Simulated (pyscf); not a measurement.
`[CH]#[C][CH]=[CH2]` → `[CH][CH]=[C]=[CH2]` [singlet], a hydrogen shift (singlet surface; C–H broken, C–H formed). Optimised with ωB97X-D3(BJ)/def2-SVP in PySCF. MP2 and CC: frozen core, UHF for open shells. ΔMP2 is the change of the MP2 total energy from the triple- to the quadruple-zeta basis. Energies in kcal/mol from the reactant's lowest minimum found.

Small-basis levels: PySCF, no dispersion term, spherical d functions. AM1 to PM7: differences of heats of formation from MOPAC. Cost: rough CPU time at the saddle relative to B3LYP/6-31G*, from one job on a shared machine.

| level | barrier | reaction energy | cost |
|---|---|---|---|
| HF/STO-3G | 132.3 | +76.1 | 0.06 |
| B3LYP/3-21G | 96.8 | +73.0 | 0.8 |
| B3LYP/LANL2DZ | 94.2 | +70.9 | 0.9 |
| B3LYP/6-31G* | 87.3 | +66.5 | 1 |
| M06-2X/6-31G* | 94.0 | +70.4 | 3 |
| PBE/def2-SVP | 77.3 | +68.4 | 2 |
| AM1 | 104.8 | +73.6 | – |
| PM6 | 89.2 | +60.4 | – |
| PM7 | 90.9 | +60.2 | – |
| CCSD(T)/def2-TZVPP + ΔMP2(QZVPP) | 91.7 | +70.7 | – |

Against the last row the barrier runs from -14.4 (PBE/def2-SVP) to +40.6 kcal/mol (HF/STO-3G). CCSD(T)/def2-TZVPP + ΔMP2(QZVPP) has limits of its own. One saddle was located; it need not be the lowest between these sides. A restricted singlet here is unstable towards spin polarisation, as is usual where a triplet lies low; its energy is less safe. The CCSD(T) − MP2 part came from the unnamed code, without density fitting, on the same reference. The largest closed-shell T1 diagnostic is 0.037, which may signal static correlation.
